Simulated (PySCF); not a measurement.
Does the structure fit the spectrum?

A compound C₅H₆O gives the data below (simulated from a calculation) and was assigned the structure `O=CC1=CCC1`.

$^{13}$C{$^{1}$H} NMR (computed): δ 193.1 (C), 163.8 (CH), 159.5 (C), 50.5 (CH2), 12.9 (CH3).

$^{1}$H NMR (300 MHz, computed): δ 8.17 (qt, J = 2.1, 1.4 Hz, 1H), 3.16 (qd, J = 3.2, 1.4 Hz, 2H), 1.85 (td, J = 3.2, 2.1 Hz, 3H).

- shieldings: GIAO PBE0/pcSseg-1
- geometry from GFN2-xTB
- J couplings at B3LYP/pcJ-1 (without the spin–dipole term)
- program: PySCF
- a single conformation, non-relativistic, one averaged value for each set of equivalent atoms, isolated molecule

References, each an isolated molecule treated in the same way: TMS for $^{1}$H (σref 31.72) and $^{13}$C (σref 186.93).

Problem. Compare with the shifts computed for the proposed structure, pairing carbons in order of shift.

Solution. Structure with atom numbers: `[O:1]=[CH:2][C:3]1=[CH:4][CH2:5][CH2:6]1`. Each H is labelled by its parent atom.

| atom | computed for proposal | given list | difference |
| --- | --- | --- | --- |
| C2 | 189.5 | 193.1 | -3.6 |
| C4 | 160.3 | 163.8 | -3.5 |
| C3 | 155.6 | 159.5 | -3.9 |
| C5 | 29.9 | 50.5 | -20.6 |
| C6 | 29.2 | 12.9 | +16.3 |

The rms difference is 12.1 ppm and the largest -20.6 ppm at C5 (allylic sp3 CH2). The carbon types in order of shift don't match either: CH, CH, C, CH2, CH2 for the proposal against C, CH, C, CH2, CH3 in the data. The proposal doesn't fit.

Problem. Which isomer fits?

Solution. SMILES O=C1C(C)=CC1.

Carbon types of the structure: 2 × C, 1 × CH, 1 × CH2, 1 × CH3, which accounts for all hydrogens. δC 193.1: ketone carbonyl carbon; low-lying n→π* states of the double bond to the heteroatom give a large paramagnetic term (-254 ppm). δC 163.8: β carbon of a C=C–C=O unit; conjugation with the carbonyl draws π density from the β position. δC 159.5: α carbon of a C=C–C=O unit; an sp2 carbon of a C=C bond. δH 1.85: hydrogen on an allylic methyl carbon; allylic position.

Other isomers checked: O=C1C=CCC1 (rms 16.1 ppm).

The shifts were computed for this structure.

Multiplet labels drop couplings under 1 Hz and merge nearly equal ones. Unscaled 3J(H,H) at this level run about 10 % above measured values. Shifts are as computed. Against solution values, carbons near 30 ppm lie about +3 ppm off and those near 130 ppm about +5 ppm. Of 1211 compounds with measured shifts, 218 miss one by over three times the rms of a fit or turn the order of signals round; such compounds aren't used in these exercises.

Wall times with 12 atoms in the input: PBE0/pcSseg-1 NMR shielding (3 runs), 14 to 26 s each; B3LYP/pcJ-1 indirect spin-spin coupling, 43 s. They ran on one thread (processor not recorded). The times give a sense of scale, and aren't a controlled comparison.
